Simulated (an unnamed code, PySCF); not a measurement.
## How the smallest direct gap on the k points sampled of rock-salt MgS moves with the method

No measured value is used here.

```tsv
level (code)	value (eV)
LDA (unnamed code)	3.48
PBE (unnamed code)	3.72
r²SCAN (unnamed code)	4.64
Hartree–Fock (PySCF)	11.84 ± 0.2
G0W0@HSE06 (unnamed code)	5.73 ± 0.004
```

At these levels the smallest gap is indirect and lower: LDA 2.56, PBE 2.79, r²SCAN 3.46, Hartree–Fock 10.47, G0W0@HSE06 4.86 eV. Computed values are for a static lattice.  A ± on a computed value is a rough bar: the spread of its extrapolation, a floor set from checks against published values, or a statistical error. G0W0@HSE06: GW on a hybrid start was not checked against another program. Values are at the measured cell. Cutoffs differ between the levels. The unnamed code's density-functional and Hartree–Fock values are scalar-relativistic unless marked +SOC, with PAW data made under PBE.

The unnamed code is an electronic-structure program.
